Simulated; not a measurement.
System: rock-salt PbTe. Method: G0W0@PBE (plane waves, hard PAW, contour deformation).

The same calculation (at the measured cell, 33.730 Å³/atom) with different numerical settings; throughout: k mesh 2×2×2:

| run | response cutoff (eV) | empty bands | quasiparticle gap on the mesh (eV) | quasiparticle gap at Γ (eV) | rough time |
|---|---|---|---|---|---|
| 1 | 100 | 281 | 0.881 | 5.422 | 20 core-s |
| 2 | 150 | 517 | 0.935 | 5.380 | 50 core-s |
| 3 | 200 | 796 | 0.970 | 5.372 | 100 core-s |
| 4 | 250 | 1112 | 0.984 | 5.414 | 4 core-min |
| 5 | 300 | 1462 | 0.992 | 5.411 | 5 core-min |

In the column quasiparticle gap on the mesh (eV) the first row differs from the last by -0.111 and the next to last by -0.008.

The last row is no converged limit: other settings stay fixed, among them the coarse k mesh. The gap at Γ doesn't converge smoothly: it jumps from 5.372 to 5.414 eV between runs 3 and 4, so its small changes are no trend to learn from.

Spin–orbit coupling is not included.
